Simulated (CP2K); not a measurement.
# C5H10 (1-pentene) at PBE/6-31G(d) (spherical functions)

What is the energy change on altering one bond length of C5H10 (1-pentene) at PBE/6-31G* (spherical functions)? 

Program for the calculation: CP2K 2026.2.

## Step 1: The system as given

C5H10 has 15 atoms, charge 0, and is taken as a singlet. As SMILES, `C=CCCC`. The coordinates come from a PBE0-D4/def2-TZVP relaxation. This is one conformer, not always the lowest.

Bond lengths: C1–C2 1.326 Å, C2–C3 1.492 Å, C3–C4 1.529 Å, C4–C5 1.519 Å, C1–H6 1.084 Å, C1–H7 1.086 Å, C2–H8 1.090 Å, C3–H9 1.097 Å, C3–H10 1.095 Å, C4–H11 1.095 Å, C4–H12 1.096 Å, C5–H13 1.094 Å, C5–H14 1.092 Å, C5–H15 1.092 Å. Some angles: C1–C2–C3 125.5°, C2–C3–C4 113.0°, C3–C4–C5 113.2°, C1–C2–H8 118.8°, C3–C2–H8 115.7°, C2–C1–H6 121.7°, C2–C1–H7 121.3°, C2–C3–H9 108.9°, C2–C3–H10 109.6°, C4–C3–H9 108.6°.

## Step 2: A single-point energy at PBE/6-31G(d) (spherical functions)

Contents of molecule.inp:

```
&GLOBAL
  PROJECT molecule
  RUN_TYPE ENERGY
  PRINT_LEVEL MEDIUM
&END GLOBAL

&FORCE_EVAL
  METHOD QS
  &DFT
    BASIS_SET_FILE_NAME ./6_31gs.basis
    POTENTIAL_FILE_NAME POTENTIAL
    CHARGE 0
    MULTIPLICITY 1
    &QS
      METHOD GAPW
      EPS_DEFAULT 1.0E-10
    &END QS
    # real-space grids
    &MGRID
      CUTOFF 280
      REL_CUTOFF 50
      NGRIDS 4
    &END MGRID
    &POISSON
      PERIODIC NONE
      POISSON_SOLVER MULTIPOLE
    &END POISSON
    &SCF
      SCF_GUESS ATOMIC
      EPS_SCF 1.0E-06
      MAX_SCF 40
      &OT ON
        MINIMIZER CG
        PRECONDITIONER FULL_SINGLE_INVERSE
      &END OT
      &OUTER_SCF
        EPS_SCF 1.0E-06
        MAX_SCF 8
      &END OUTER_SCF
    &END SCF
    &XC
      &XC_FUNCTIONAL
        &GGA_X_PBE
        &END GGA_X_PBE
        &GGA_C_PBE
        &END GGA_C_PBE
      &END XC_FUNCTIONAL
    &END XC
    # extra output
    &PRINT
      &MOMENTS
        PERIODIC F
        REFERENCE COM
        MAX_MOMENT 1
      &END MOMENTS
      &MO_CUBES
        NLUMO 5
        NHOMO -1
        WRITE_CUBE F
      &END MO_CUBES
      &LOWDIN ON
      &END LOWDIN
      &HIRSHFELD OFF
      &END HIRSHFELD
      &MO_MOLDEN ON
        NDIGITS 8
        NLUMO 5
      &END MO_MOLDEN
    &END PRINT
  &END DFT
  # structure
  &SUBSYS
    # box in angstrom
    &CELL
      ABC [angstrom] 10.2 11.3 11.8
      PERIODIC NONE
    &END CELL
    &COORD
      C     -0.465800     1.494900     1.641300
      C     -0.106700     0.249500     1.363600
      C      0.933300    -0.151100     0.371600
      C      0.382800    -1.036500    -0.747200
      C     -0.616700    -0.321100    -1.638900
      H     -1.232300     1.716600     2.374900
      H      0.000400     2.340800     1.144800
      H     -0.605200    -0.569000     1.882700
      H      1.728400    -0.698400     0.892300
      H      1.394800     0.744600    -0.058300
      H      1.219900    -1.402800    -1.349900
      H     -0.084500    -1.923400    -0.303900
      H     -0.157700     0.545800    -2.123100
      H     -1.472200     0.041100    -1.064100
      H     -0.992400    -0.981000    -2.424100
    &END COORD
    &TOPOLOGY
      &CENTER_COORDINATES
      &END CENTER_COORDINATES
    &END TOPOLOGY
    &KIND C
      BASIS_SET 6-31Gs
      POTENTIAL ALL
      LEBEDEV_GRID 194
      RADIAL_GRID 100
    &END KIND
    &KIND H
      BASIS_SET 6-31Gs
      POTENTIAL ALL
      LEBEDEV_GRID 194
      RADIAL_GRID 100
    &END KIND
  &END SUBSYS
&END FORCE_EVAL
```

Run with:

```
$ OMP_NUM_THREADS=1 cp2k.psmp -i molecule.inp > molecule.out 2>&1
```

The program printed:

```text
CP2K| version string:                                       CP2K version 2026.2
[...]
 GLOBAL| Method name                                                        CP2K
[...]
 GLOBAL| Run type                                                         ENERGY
[...]
 DFT| Spin restricted Kohn-Sham (RKS) calculation                            RKS
 DFT| Multiplicity                                                             1
[...]
 DFT| Charge                                                                   0
[...]
 FUNCTIONAL| GGA_X_PBE:
[...]
 FUNCTIONAL| GGA_C_PBE:
[...]
 QS| Method:                                                                GAPW
[...]
 QS| Density cutoff [a.u.]:                                                140.0
[...]
 QS| Relative density cutoff [a.u.]:                                        25.0
[...]
                             - Atoms:                                         15
[...]
                             - Spherical basis functions:                     90
[...]
 Number of electrons:                                                         40
[...]
     1 OT CG       0.80E-01    1.5     0.36747794      -186.6619706790 -1.87E+02
[...]
    20 OT CG       0.27E-01    1.3     0.00000063      -196.2330534800 -2.65E-11
  *** SCF run converged in    20 steps ***
[...]
  Overlap energy of the core charge distribution:               0.00001411302577
  Self energy of the core charge distribution:               -159.66847268394997
  Core Hamiltonian energy:                                    -31.37181234033797
  Hartree energy:                                              64.71159910410502
  Exchange-correlation energy:                                -13.11850682908235
[...]
                     Mulliken Population Analysis
 #  Atom  Element  Kind  Atomic population                           Net charge
       1     C        1          6.359194                             -0.359194
       2     C        1          6.037647                             -0.037647
       3     C        1          6.331116                             -0.331116
       4     C        1          6.287131                             -0.287131
       5     C        1          6.482276                             -0.482276
       6     H        2          0.855310                              0.144690
       7     H        2          0.858815                              0.141185
       8     H        2          0.870998                              0.129002
       9     H        2          0.842894                              0.157106
      10     H        2          0.851239                              0.148761
      11     H        2          0.850514                              0.149486
      12     H        2          0.852088                              0.147912
[...]
  Dipole moment [Debye]
    X=  0.1560567E+00 Y= -0.3016528E+00 Z= -0.1287801E+00  Total=      0.3632250
[...]
 HOMO - LUMO gap [eV] :    5.768263
 ENERGY| Total FORCE_EVAL ( QS ) energy [hartree]           -196.233053479993089
[...]
```

It took 2.1 min on 1 thread of Arm Neoverse V1, shared host; peak memory 0.71 GiB.

## Step 3: The distorted shape at the same level

Contents of molecule.inp:

```
&GLOBAL
   PROJECT_NAME molecule
   RUN_TYPE ENERGY
   PRINT_LEVEL MEDIUM
&END
&FORCE_EVAL
   METHOD Quickstep
   &DFT
      BASIS_SET_FILE_NAME ./6_31gs.basis
      POTENTIAL_FILE_NAME POTENTIAL
      CHARGE 0
      MULTIPLICITY 1
      &QS
         METHOD GAPW
         EPS_DEFAULT 1.0E-10
      &END
      &MGRID
         CUTOFF 280
         REL_CUTOFF 50
         NGRIDS 4
      &END
      &POISSON
         PERIODIC NONE
         POISSON_SOLVER MULTIPOLE
      &END
      &SCF
         SCF_GUESS ATOMIC
         EPS_SCF 1.0E-07
         MAX_SCF 150
         ADDED_MOS 5
         &DIAGONALIZATION
            ALGORITHM STANDARD
         &END
         &MIXING
            METHOD BROYDEN_MIXING
            ALPHA 0.3
            NBUFFER 8
         &END
      &END
      &XC
         &XC_FUNCTIONAL
            &GGA_X_PBE
            &END
            &GGA_C_PBE
            &END
         &END
      &END
      &PRINT
         &MOMENTS
            PERIODIC F
            REFERENCE COM
            MAX_MOMENT 1
         &END
         &MO ON
            ENERGIES T
            OCCUPATION_NUMBERS T
            NDIGITS 6
            &EACH
               QS_SCF 0
            &END
            ADD_LAST NUMERIC
         &END
         &LOWDIN ON
         &END
         &HIRSHFELD OFF
         &END
      &END
   &END
   &SUBSYS
      &CELL
         ABC [angstrom] 10.2 11.5 11.8
         PERIODIC NONE
      &END
      &COORD
         C     -0.519669     1.681723     1.682958
         C     -0.106700     0.249500     1.363600
         C      0.933300    -0.151100     0.371600
         C      0.382800    -1.036500    -0.747200
         C     -0.616700    -0.321100    -1.638900
         H     -1.286169     1.903423     2.416558
         H     -0.053469     2.527623     1.186458
         H     -0.605200    -0.569000     1.882700
         H      1.728400    -0.698400     0.892300
         H      1.394800     0.744600    -0.058300
         H      1.219900    -1.402800    -1.349900
         H     -0.084500    -1.923400    -0.303900
         H     -0.157700     0.545800    -2.123100
         H     -1.472200     0.041100    -1.064100
         H     -0.992400    -0.981000    -2.424100
      &END
      &TOPOLOGY
         &CENTER_COORDINATES
         &END
      &END
      &KIND C
         BASIS_SET 6-31Gs
         POTENTIAL ALL
         LEBEDEV_GRID 194
         RADIAL_GRID 100
      &END
      &KIND H
         BASIS_SET 6-31Gs
         POTENTIAL ALL
         LEBEDEV_GRID 194
         RADIAL_GRID 100
      &END
   &END
&END
```

Run with:

```
$ OMP_NUM_THREADS=1 cp2k.psmp -i molecule.inp > molecule.out 2>&1
```

The program printed, cut to the lines that bear on the results:

```text
CP2K| version string:                                       CP2K version 2026.2
[...]
 GLOBAL| Method name                                                        CP2K
[...]
 GLOBAL| Run type                                                         ENERGY
[...]
 DFT| Spin restricted Kohn-Sham (RKS) calculation                            RKS
 DFT| Multiplicity                                                             1
[...]
 DFT| Charge                                                                   0
[...]
 FUNCTIONAL| GGA_X_PBE:
[...]
 FUNCTIONAL| GGA_C_PBE:
[...]
 QS| Method:                                                                GAPW
[...]
 QS| Density cutoff [a.u.]:                                                140.0
[...]
 QS| Relative density cutoff [a.u.]:                                        25.0
[...]
                             - Atoms:                                         15
[...]
                             - Spherical basis functions:                     90
[...]
 Number of electrons:                                                         40
[...]
     1 NoMix/Diag. 0.30E+00    1.2     0.49971376      -196.6811442545 -1.97E+02
[...]
    28 Broy./Diag. 0.30E+00    1.5     0.00000005      -196.2080456433 -2.91E-07
  *** SCF run converged in    28 steps ***
[...]
  Overlap energy of the core charge distribution:               0.00000868794354
  Self energy of the core charge distribution:               -159.66847268394997
  Core Hamiltonian energy:                                    -31.68643787559963
  Hartree energy:                                              65.01579534144196
  Exchange-correlation energy:                                -13.01832972001480
[...]
                     Mulliken Population Analysis
 #  Atom  Element  Kind  Atomic population                           Net charge
       1     C        1          6.371269                             -0.371269
       2     C        1          6.080077                             -0.080077
       3     C        1          6.324637                             -0.324637
       4     C        1          6.288084                             -0.288084
       5     C        1          6.481458                             -0.481458
[...]
  Dipole moment [Debye]
    X=  0.2275381E+00 Y= -0.3760658E+00 Z= -0.2140329E+00  Total=      0.4888856
 ENERGY| Total FORCE_EVAL ( QS ) energy [hartree]           -196.208045643277472
[...]
```

It took 42 s on 1 thread of Arm Neoverse V1, shared host; peak memory 1.2 GiB.

## Step 4: Summary of results

Level: PBE/6-31G* (spherical functions).

| quantity | value |
| --- | --- |
| first shape: total energy | -196.23305 Eh |
| first shape: dipole moment | 0.36 D |
| first shape: HOMO energy | -5.89 eV |
| first shape: LUMO energy | -0.12 eV |
| first shape: HOMO–LUMO gap | 5.77 eV |
| distorted shape: total energy | -196.20805 Eh |
| distorted shape: dipole moment | 0.49 D |
| distorted shape: HOMO energy | -5.26 eV |
| distorted shape: LUMO energy | -1.09 eV |
| distorted shape: HOMO–LUMO gap | 4.17 eV |
| energy change with the C1–C2 bond stretched from 1.326 to 1.524 Å | 0.680 eV |

With the C1–C2 bond stretched from 1.326 to 1.524 Å the energy rises by 0.68 eV (15.7 kcal/mol). The first shape isn't relaxed at this level, so the change isn't measured from a minimum.
